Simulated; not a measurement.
**CH7NSi: molecular dynamics**

The plan is to follow the molecule's vibrations and see whether its bonds hold. The start is relaxed first. Runs: 150 steps of 0.5 fs at constant energy, with velocities drawn for 50 K; 150 steps of 0.5 fs at constant energy, with velocities drawn for 100 K. SMILES of the start: C[SiH2]N.

Method: RKS B3LYP-D4/def2-SVP.

## 1. The structure to begin with

Bond lengths: Si1–H2 1.460 Å, Si1–H3 1.460 Å, Si1–N4 1.819 Å, N4–H5 1.060 Å, N4–H6 1.060 Å, Si1–C7 1.869 Å, C7–H8 1.110 Å, C7–H9 1.110 Å, C7–H10 1.110 Å. Angles (14 of 15 angles, heavy atoms first): N4–Si1–C7 109.5°, H2–Si1–N4 109.5°, H2–Si1–C7 109.5°, H3–Si1–N4 109.5°, H3–Si1–C7 109.5°, Si1–N4–H5 120.0°, Si1–N4–H6 120.0°, Si1–C7–H8 109.5°, Si1–C7–H9 109.5°, Si1–C7–H10 109.5°, H2–Si1–H3 109.5°, H5–N4–H6 120.0°, H8–C7–H9 109.4°, H8–C7–H10 109.4°.

Structure file:

```xyz
10

Si    0.0000    0.0000    0.0000
H     0.0000    0.0000    1.4600
H     1.3768    0.0000   -0.4862
N    -0.8572    1.4851   -0.6061
H    -1.8773    1.4300   -0.8888
H    -0.3367    2.4058   -0.6766
C    -0.8808   -1.5259   -0.6227
H    -1.3804   -2.0377    0.2261
H    -1.6409   -1.2332   -1.3768
H    -0.1449   -2.2146   -1.0879
```

## 2. Preparing the start

Contents of input.yaml:

```yaml
crystal:
  periodic: [false, false, false]
  atoms:
    - { symbol: Si, position_ang: [0.0, 0.0, 0.0] }
    - { symbol: H, position_ang: [0.0, 0.0, 1.46] }
    - { symbol: H, position_ang: [1.3768, 0.0, -0.4862] }
    - { symbol: "N", position_ang: [-0.8572, 1.4851, -0.6061] }
    - { symbol: H, position_ang: [-1.8773, 1.43, -0.8888] }
    - { symbol: H, position_ang: [-0.3367, 2.4058, -0.6766] }
    - { symbol: C, position_ang: [-0.8808, -1.5259, -0.6227] }
    - { symbol: H, position_ang: [-1.3804, -2.0377, 0.2261] }
    - { symbol: H, position_ang: [-1.6409, -1.2332, -1.3768] }
    - { symbol: H, position_ang: [-0.1449, -2.2146, -1.0879] }
basis:
  gaussian: { orbitals: def2-SVP }
hamiltonian:
  xc: b3lyp
  dispersion: d4
relax:
  f_tol: 0.02
  max_steps: 40
```

The run is started by

```sh
$ dft run input.yaml --threads 1 --pin off --max-ram 2048MiB --backend cpu --events-out ev --progress --plain --runs-dir out
```

The log of the run (excerpt; [...] marks lines left out):

```text
Warning: RAYON_NUM_THREADS=1 ignored (pool sized by the plan → 1); use --threads N
[...]
Functional definition: B3LYP
[...]
878 factors; integrals over basis functions are off by at most 6.6e-4 eV
[...]
mean field -10515.46539159 eV, -386.4362255026 hartree, gradient 1.8e-5 eV, S^2 0.000000; 0 other end points of the search recorded, 0 dependent functions left out
[...]
reference -10515.46564041 eV, -386.4362346465 hartree; 17, 17 occupied and 64, 64 virtual orbitals, 878 factors
relax step   1: F+E_penalty+E_count = -10515.71220194 eV  Δ(F+E_penalty+E_count) = +0.000e0 eV  max|allowed force component| = 1.894e0 eV/Å  Δτ_max = 0.0000 Å  (24 SCF iters, accepted)
[...]
relax step   4: F+E_penalty+E_count = -10516.01689581 eV  Δ(F+E_penalty+E_count) = +6.103e-3 eV  max|allowed force component| = 5.882e-1 eV/Å  Δτ_max = 0.2000 Å  (26 SCF iters, rejected (line search))
[...]
relax step   7: F+E_penalty+E_count = -10516.06215572 eV  Δ(F+E_penalty+E_count) = -1.355e-2 eV  max|allowed force component| = 2.363e-1 eV/Å  Δτ_max = 0.1463 Å  (22 SCF iters, accepted)
[...]
relax step  10: F+E_penalty+E_count = -10516.08657361 eV  Δ(F+E_penalty+E_count) = -2.286e-2 eV  max|allowed force component| = 1.593e-1 eV/Å  Δτ_max = 0.0628 Å  (23 SCF iters, accepted)
[...]
relax step  12: F+E_penalty+E_count = -10516.08867649 eV  Δ(F+E_penalty+E_count) = -2.103e-3 eV  max|allowed force component| = 4.526e-2 eV/Å  Δτ_max = 0.0404 Å  (23 SCF iters, accepted)
[...]
relax step  13: F+E_penalty+E_count = -10516.08883925 eV  Δ(F+E_penalty+E_count) = -1.628e-4 eV  max|allowed force component| = 6.778e-3 eV/Å  Δτ_max = 0.0153 Å  (21 SCF iters, accepted)
878 factors; integrals over basis functions are off by at most 6.9e-4 eV
[...]
mean field -10515.84018780 eV, -386.4499990092 hartree, gradient 1.4e-5 eV, S^2 0.000000; 1 other end points of the search recorded, 0 dependent functions left out
[...]
reference -10515.84043454 eV, -386.4500080765 hartree; 17, 17 occupied and 64, 64 virtual orbitals, 878 factors
Total energy: -10516.08908599 eV, -386.4591458489 hartree
Atom 0 at     0.006715     0.040070    -0.117563 Å, force    -0.004008    -0.004416     0.003855 eV/Å
Atom 1 at     0.254864    -0.063453     1.361736 Å, force     0.000456    -0.000430    -0.000522 eV/Å
Atom 2 at     1.342793     0.170589    -0.772520 Å, force    -0.001051     0.004329    -0.002822 eV/Å
Atom 3 at    -0.926246     1.421549    -0.620490 Å, force     0.006778     0.004698    -0.002560 eV/Å
Atom 4 at    -1.889868     1.509035    -0.308606 Å, force    -0.002399    -0.003826     0.001818 eV/Å
Atom 5 at    -0.482289     2.335752    -0.621306 Å, force    -0.000010    -0.000190    -0.000673 eV/Å
Atom 6 at    -0.873291    -1.529458    -0.662633 Å, force     0.002514     0.004101     0.004736 eV/Å
Atom 7 at    -1.855957    -1.623175    -0.170729 Å, force    -0.002450     0.001008    -0.001686 eV/Å
Atom 8 at    -1.035101    -1.530426    -1.752009 Å, force     0.000499    -0.001471    -0.001978 eV/Å
Atom 9 at    -0.283020    -2.420984    -0.394879 Å, force    -0.000330    -0.003803    -0.000167 eV/Å
Dipole moment:    -0.183571     0.131404     0.054704 e Å
```

Wall time 43 s (1 thread of Arm Neoverse V1, shared host); peak memory 0.15 GiB.

The steps of the relaxation:

```
step  energy from step 1 (eV)  largest force component (eV/Å)
   1                   0.0000                          1.8935
   2                  -0.2510                          1.0004
   3                  -0.3108                          0.5430
  4x                  -0.3047                          0.5882
   5                  -0.3287                          0.1889
   6                  -0.3364                          0.1995
   7                  -0.3500                          0.2363
   8                  -0.3515                          0.7813
  9x                  -0.3490                          0.6246
  10                  -0.3744                          0.1593
 11x                  -0.3512                          0.7467
  12                  -0.3765                          0.0453
  13                  -0.3766                          0.0068
```

Step 1 is the start. 3 steps were tried and not accepted (4, 9, 11; marked x where the table lists them).

After: Bond lengths: Si1–H2 1.504 Å, Si1–H3 1.494 Å, Si1–N4 1.741 Å, N4–H5 1.017 Å, N4–H6 1.016 Å, Si1–C7 1.880 Å, C7–H8 1.103 Å, C7–H9 1.101 Å, C7–H10 1.102 Å. Angles (14 of 15 angles, heavy atoms first): N4–Si1–C7 109.1°, H2–Si1–N4 115.3°, H2–Si1–C7 107.8°, H3–Si1–N4 106.5°, H3–Si1–C7 111.4°, Si1–N4–H5 119.2°, Si1–N4–H6 118.7°, Si1–C7–H8 111.0°, Si1–C7–H9 110.9°, Si1–C7–H10 110.7°, H2–Si1–H3 106.8°, H5–N4–H6 109.7°, H8–C7–H9 108.1°, H8–C7–H10 107.5°.

## 3. Run 1

150 steps of 0.5 fs at constant energy, with velocities drawn for 50 K, from the relaxed start.

Contents of input.yaml:

```yaml
crystal:
  periodic: [false, false, false]
  atoms:
    - { symbol: Si, position_ang: [0.006715, 0.04007, -0.117563] }
    - { symbol: H, position_ang: [0.254864, -0.063453, 1.361736] }
    - { symbol: H, position_ang: [1.342793, 0.170589, -0.77252] }
    - { symbol: "N", position_ang: [-0.926246, 1.421549, -0.62049] }
    - { symbol: H, position_ang: [-1.889868, 1.509035, -0.308606] }
    - { symbol: H, position_ang: [-0.482289, 2.335752, -0.621306] }
    - { symbol: C, position_ang: [-0.873291, -1.529458, -0.662633] }
    - { symbol: H, position_ang: [-1.855957, -1.623175, -0.170729] }
    - { symbol: H, position_ang: [-1.035101, -1.530426, -1.752009] }
    - { symbol: H, position_ang: [-0.28302, -2.420984, -0.394879] }
basis:
  gaussian: { orbitals: def2-SVP }
hamiltonian:
  xc: b3lyp
  dispersion: d4
md:
  timestep: 0.5
  n_steps: 150
  ensemble: nve
  temperature: 50.0
  initial_velocities: maxwell_boltzmann
  seed: 430375
```

The run is started by

```sh
$ dft run input.yaml --threads 1 --pin off --max-ram 2048MiB --backend cpu --events-out ev --progress --plain --runs-dir out
```

The log of the run (excerpt; [...] marks lines left out):

```text
Warning: RAYON_NUM_THREADS=1 ignored (pool sized by the plan → 1); use --threads N
[...]
[... 1 set-up line as earlier in the session ...]
[...]
880 factors; integrals over basis functions are off by at most 5.0e-4 eV
[...]
mean field -10515.84019205 eV, -386.4499991654 hartree, gradient 2.2e-5 eV, S^2 0.000000; 0 other end points of the search recorded, 0 dependent functions left out
[...]
reference -10515.84043903 eV, -386.4500082415 hartree; 17, 17 occupied and 64, 64 virtual orbitals, 880 factors
md step     0: t =     0.00 fs  T =    50.0 K  F+E_penalty+E_count = -10516.08884353 eV  E_kin = 0.051704 eV  conserved = -10516.03713953 eV  (24 SCF iters)
[...]
md step    18: t =     9.00 fs  T =    26.6 K  F+E_penalty+E_count = -10516.06451244 eV  E_kin = 0.027513 eV  conserved = -10516.03699985 eV  (21 SCF iters)
[...]
md step    36: t =    18.00 fs  T =    13.9 K  F+E_penalty+E_count = -10516.05128222 eV  E_kin = 0.014347 eV  conserved = -10516.03693533 eV  (21 SCF iters)
[...]
md step    54: t =    27.00 fs  T =    22.1 K  F+E_penalty+E_count = -10516.05986412 eV  E_kin = 0.022880 eV  conserved = -10516.03698397 eV  (20 SCF iters)
[...]
md step    72: t =    36.00 fs  T =    27.0 K  F+E_penalty+E_count = -10516.06490355 eV  E_kin = 0.027926 eV  conserved = -10516.03697804 eV  (21 SCF iters)
md step    73: t =    36.50 fs  T =    27.5 K  F+E_penalty+E_count = -10516.06541379 eV  E_kin = 0.028415 eV  conserved = -10516.03699829 eV  (21 SCF iters)
md step    74: t =    37.00 fs  T =    27.6 K  F+E_penalty+E_count = -10516.06557911 eV  E_kin = 0.028566 eV  conserved = -10516.03701349 eV  (21 SCF iters)
```

## 4. The output, continued: dynamics from the start

Output, continued (excerpt; [...] marks lines left out):

```text
md step    75: t =    37.50 fs  T =    27.2 K  F+E_penalty+E_count = -10516.06516011 eV  E_kin = 0.028139 eV  conserved = -10516.03702127 eV  (21 SCF iters)
[...]
md step    94: t =    47.00 fs  T =    33.6 K  F+E_penalty+E_count = -10516.07177277 eV  E_kin = 0.034778 eV  conserved = -10516.03699495 eV  (25 SCF iters)
[...]
md step   113: t =    56.50 fs  T =    26.2 K  F+E_penalty+E_count = -10516.06406116 eV  E_kin = 0.027100 eV  conserved = -10516.03696135 eV  (20 SCF iters)
[...]
md step   132: t =    66.00 fs  T =    14.6 K  F+E_penalty+E_count = -10516.05199666 eV  E_kin = 0.015063 eV  conserved = -10516.03693341 eV  (21 SCF iters)
[...]
md step   149: t =    74.50 fs  T =    19.4 K  F+E_penalty+E_count = -10516.05696784 eV  E_kin = 0.020060 eV  conserved = -10516.03690829 eV  (21 SCF iters)
[...]
Atom 0 at     0.006832     0.040650    -0.118826 Å, force    -0.103039    -0.055558    -0.476659 eV/Å
Atom 1 at     0.253029    -0.061416     1.339320 Å, force     0.075198    -0.031323     0.348578 eV/Å
Atom 2 at     1.323823     0.207110    -0.798159 Å, force     0.076599    -0.050217     0.020701 eV/Å
Atom 3 at    -0.931898     1.420389    -0.615279 Å, force    -0.414591    -0.097891     0.178037 eV/Å
Atom 4 at    -1.857475     1.558424    -0.201019 Å, force     0.225322    -0.043425    -0.137938 eV/Å
Atom 5 at    -0.458347     2.311938    -0.671739 Å, force     0.115892     0.234029    -0.027761 eV/Å
Atom 6 at    -0.875305    -1.534799    -0.665823 Å, force     0.523917     0.312371     0.052010 eV/Å
Atom 7 at    -1.883873    -1.539658    -0.239913 Å, force    -0.245232    -0.203592    -0.028645 eV/Å
Atom 8 at    -0.906667    -1.620313    -1.755245 Å, force    -0.272786     0.192609    -0.281980 eV/Å
Atom 9 at    -0.319798    -2.415150    -0.330765 Å, force     0.018721    -0.257003     0.353657 eV/Å
Dipole moment:    -0.151195     0.132358     0.081470 e Å
```

Run time: 7.1 min. Hardware: 1 thread of Arm Neoverse V1, shared host; peak memory 0.14 GiB.

## 5. What the atoms did

The trajectory, every 8 steps (energies from step 0):

```
time (fs)  T (K)  potential energy change (meV/atom)  total energy change (meV/atom)
      0.0     50                                 0.0                            0.00
      4.0     22                                 2.9                            0.02
      8.0     23                                 2.8                            0.02
     12.0     28                                 2.3                            0.02
     16.0     21                                 3.1                            0.02
     20.0     18                                 3.3                            0.03
     24.0     36                                 1.4                            0.01
     28.0     19                                 3.2                            0.02
     32.0     27                                 2.4                            0.01
     36.0     27                                 2.4                            0.02
     40.0     17                                 3.5                            0.02
     44.0     26                                 2.5                            0.01
     48.0     31                                 2.0                            0.02
     52.0     18                                 3.3                            0.02
     56.0     27                                 2.4                            0.01
     60.0     26                                 2.5                            0.01
     64.0     10                                 4.1                            0.02
     68.0     27                                 2.3                            0.01
     72.0     29                                 2.2                            0.01
     75.0     19                                 3.2                            0.02
```

time (fs), T (K) and a bar:
```
      0.0         50 ##############################
      3.5         23 ##########
      6.5         20 #######
     10.0         29 ##############
     13.0         26 ############
     16.5         19 ######
     19.5         15 ###
     23.0         40 #######################
     26.0         25 ###########
     29.5         16 ####
     32.5         28 #############
     36.0         27 ############
     39.0         22 #########
     42.5         15 ###
     45.5         34 ##################
     49.0         28 #############
     52.0         18 ######
     55.5         28 #############
     58.5         26 ############
     62.0         17 #####
     65.0         11 
     68.5         30 ###############
     71.5         30 ###############
     75.0         19 #######
```

## 6. Frames from the trajectory

Positions (Å) and forces (eV/Å):

```xyz
10
time_fs=9.5 T=28 dE=0.0227
Si    0.004    0.037   -0.120   -0.129    0.256   -0.209
H     0.259   -0.083    1.342    0.046   -0.004    0.247
H     1.312    0.234   -0.790    0.234   -0.080   -0.044
N    -0.925    1.430   -0.610   -0.116   -0.234    0.024
H    -1.903    1.540   -0.352    0.088   -0.016    0.030
H    -0.465    2.332   -0.659    0.017    0.059    0.005
C    -0.866   -1.535   -0.659    0.241   -0.066   -0.199
H    -1.851   -1.571   -0.188   -0.340   -0.113    0.116
H    -1.000   -1.573   -1.746   -0.118    0.144   -0.194
H    -0.324   -2.455   -0.391    0.077    0.055    0.224
10
time_fs=19.0 T=13 dE=0.0383
Si    0.002    0.040   -0.125    0.308   -0.015    0.298
H     0.274   -0.094    1.373   -0.083    0.059   -0.372
H     1.348    0.224   -0.789   -0.267   -0.092    0.129
N    -0.925    1.429   -0.601   -0.192   -0.094   -0.040
H    -1.905    1.559   -0.356    0.165   -0.086    0.029
H    -0.459    2.323   -0.689    0.049    0.130   -0.007
C    -0.865   -1.545   -0.665    0.176    0.440    0.241
H    -1.861   -1.582   -0.224   -0.447    0.032    0.257
H    -1.009   -1.548   -1.749    0.187   -0.273   -0.237
H    -0.328   -2.425   -0.281    0.103   -0.102   -0.299
10
time_fs=28.0 T=19 dE=0.0323
Si    0.003    0.043   -0.126   -0.204   -0.227   -0.207
H     0.260   -0.078    1.327    0.029   -0.021    0.405
H     1.332    0.164   -0.766    0.193    0.068   -0.165
N    -0.924    1.428   -0.596   -0.187   -0.048   -0.090
H    -1.895    1.538   -0.312    0.145    0.013   -0.017
H    -0.467    2.323   -0.712    0.013    0.167    0.015
C    -0.874   -1.536   -0.662    0.549   -0.240   -0.150
H    -1.882   -1.587   -0.232   -0.164   -0.114   -0.008
H    -0.921   -1.655   -1.756   -0.231    0.286   -0.043
H    -0.295   -2.420   -0.329   -0.143    0.115    0.259
10
time_fs=37.5 T=27 dE=0.0237
Si    0.003    0.041   -0.127   -0.024   -0.025    0.263
H     0.240   -0.062    1.368    0.022   -0.010   -0.227
H     1.337    0.137   -0.796   -0.038    0.049    0.037
N    -0.922    1.430   -0.600   -0.392   -0.109   -0.006
H    -1.876    1.528   -0.247    0.188   -0.013   -0.087
H    -0.501    2.342   -0.710    0.165    0.151    0.009
C    -0.869   -1.536   -0.663   -0.200   -0.260    0.070
H    -1.903   -1.633   -0.276    0.171    0.196    0.029
H    -0.939   -1.612   -1.766    0.164   -0.064    0.204
H    -0.312   -2.399   -0.244   -0.055    0.086   -0.291
10
time_fs=47.0 T=34 dE=0.0171
Si    0.002    0.038   -0.125    0.211    0.149   -0.016
H     0.252   -0.057    1.359    0.024    0.006   -0.082
H     1.336    0.153   -0.814   -0.160    0.008    0.131
N    -0.928    1.435   -0.609   -0.370   -0.382    0.151
H    -1.859    1.536   -0.198    0.215    0.049   -0.147
H    -0.483    2.340   -0.680    0.138    0.178    0.010
C    -0.867   -1.540   -0.660   -0.188    0.015   -0.075
H    -1.912   -1.572   -0.272    0.383   -0.070   -0.171
H    -0.890   -1.591   -1.768   -0.096   -0.056    0.267
H    -0.316   -2.421   -0.274   -0.159    0.102   -0.069
10
time_fs=56.0 T=27 dE=0.0237
Si    0.003    0.038   -0.123   -0.161    0.051   -0.061
H     0.285   -0.053    1.336   -0.017   -0.008    0.249
H     1.313    0.183   -0.789    0.267    0.031   -0.166
N    -0.935    1.430   -0.616   -0.232   -0.210    0.191
H    -1.850    1.587   -0.186    0.179   -0.092   -0.111
H    -0.435    2.310   -0.635    0.099    0.214   -0.054
C    -0.862   -1.538   -0.657   -0.389   -0.066   -0.247
H    -1.909   -1.550   -0.279    0.309   -0.076   -0.125
H    -0.894   -1.610   -1.760   -0.123    0.149    0.075
H    -0.359   -2.454   -0.316    0.068    0.008    0.249
10
time_fs=65.5 T=12 dE=0.0394
Si    0.004    0.040   -0.121    0.194   -0.054    0.222
H     0.291   -0.050    1.376   -0.103   -0.005   -0.370
H     1.339    0.218   -0.804   -0.227   -0.080    0.116
N    -0.938    1.423   -0.618   -0.167   -0.102    0.182
H    -1.851    1.602   -0.192    0.217   -0.122   -0.100
H    -0.407    2.285   -0.625    0.026    0.307   -0.079
C    -0.862   -1.540   -0.666   -0.482    0.413    0.256
H    -1.899   -1.568   -0.283    0.056    0.126    0.077
H    -0.955   -1.568   -1.759    0.213   -0.199   -0.142
H    -0.376   -2.429   -0.257    0.273   -0.285   -0.161
10
time_fs=75.0 T=19 dE=0.0318
Si    0.007    0.041   -0.119   -0.103   -0.056   -0.477
H     0.253   -0.061    1.339    0.075   -0.031    0.349
H     1.324    0.207   -0.798    0.077   -0.050    0.021
N    -0.932    1.420   -0.615   -0.415   -0.098    0.178
H    -1.857    1.558   -0.201    0.225   -0.043   -0.138
H    -0.458    2.312   -0.672    0.116    0.234   -0.028
C    -0.875   -1.535   -0.666    0.524    0.312    0.052
H    -1.884   -1.540   -0.240   -0.245   -0.204   -0.029
H    -0.907   -1.620   -1.755   -0.273    0.193   -0.282
H    -0.320   -2.415   -0.331    0.019   -0.257    0.354
```

On run 1: The temperature starts at 50 K and averages 23 K in the second half, where it ranges from 10 to 35 K; a mean near half the start is what vibrations about a minimum give, since they share energy equally between motion and strain. The total energy strays from its start by at most 0.03 meV/atom, 1.1 % of the mean kinetic energy, which is good for a step of 0.5 fs. The bonding pattern survives the run.

## 7. Run 2

150 steps of 0.5 fs at constant energy, with velocities drawn for 100 K, starting from the last frame of an earlier run, with new velocities. H is given a mass of 2.014 u.

Contents of input.yaml:

```yaml
crystal:
  periodic: [false, false, false]
  atoms:
    - { symbol: Si, position_ang: [0.006832, 0.04065, -0.118826] }
    - { symbol: H, position_ang: [0.253029, -0.061416, 1.33932] }
    - { symbol: H, position_ang: [1.323823, 0.20711, -0.798159] }
    - { symbol: "N", position_ang: [-0.931898, 1.420389, -0.615279] }
    - { symbol: H, position_ang: [-1.857475, 1.558424, -0.201019] }
    - { symbol: H, position_ang: [-0.458347, 2.311938, -0.671739] }
    - { symbol: C, position_ang: [-0.875305, -1.534799, -0.665823] }
    - { symbol: H, position_ang: [-1.883873, -1.539658, -0.239913] }
    - { symbol: H, position_ang: [-0.906667, -1.620313, -1.755245] }
    - { symbol: H, position_ang: [-0.319798, -2.41515, -0.330765] }
basis:
  gaussian: { orbitals: def2-SVP }
hamiltonian:
  xc: b3lyp
  dispersion: d4
md:
  timestep: 0.5
  n_steps: 150
  ensemble: nve
  temperature: 100.0
  initial_velocities: maxwell_boltzmann
  seed: 348193
  masses: [{ species: H, mass: 2.014 }]
```

The run is started by

```sh
$ dft run input.yaml --threads 1 --pin off --max-ram 2048MiB --backend cpu --events-out ev --progress --plain --runs-dir out
```

The log of the run (excerpt; [...] marks lines left out):

```text
Warning: RAYON_NUM_THREADS=1 ignored (pool sized by the plan → 1); use --threads N
[...]
[... 1 set-up line as earlier in the session ...]
[...]
878 factors; integrals over basis functions are off by at most 6.3e-4 eV
[...]
mean field -10515.80845315 eV, -386.4488327825 hartree, gradient 1.8e-5 eV, S^2 0.000000; 0 other end points of the search recorded, 0 dependent functions left out
[...]
reference -10515.80869938 eV, -386.4488418310 hartree; 17, 17 occupied and 64, 64 virtual orbitals, 878 factors
md step     0: t =     0.00 fs  T =   100.0 K  F+E_penalty+E_count = -10516.05707132 eV  E_kin = 0.103408 eV  conserved = -10515.95366332 eV  (23 SCF iters)
[...]
md step    18: t =     9.00 fs  T =    53.2 K  F+E_penalty+E_count = -10516.00845339 eV  E_kin = 0.054988 eV  conserved = -10515.95346490 eV  (22 SCF iters)
[...]
md step    36: t =    18.00 fs  T =    45.6 K  F+E_penalty+E_count = -10516.00060473 eV  E_kin = 0.047179 eV  conserved = -10515.95342594 eV  (21 SCF iters)
[...]
md step    54: t =    27.00 fs  T =    74.3 K  F+E_penalty+E_count = -10516.03038764 eV  E_kin = 0.076817 eV  conserved = -10515.95357069 eV  (22 SCF iters)
[...]
md step    72: t =    36.00 fs  T =    64.5 K  F+E_penalty+E_count = -10516.02026288 eV  E_kin = 0.066744 eV  conserved = -10515.95351927 eV  (22 SCF iters)
md step    73: t =    36.50 fs  T =    63.4 K  F+E_penalty+E_count = -10516.01902858 eV  E_kin = 0.065528 eV  conserved = -10515.95350042 eV  (21 SCF iters)
md step    74: t =    37.00 fs  T =    62.6 K  F+E_penalty+E_count = -10516.01819251 eV  E_kin = 0.064703 eV  conserved = -10515.95348906 eV  (22 SCF iters)
```

(Continued in part 2 of 2.)
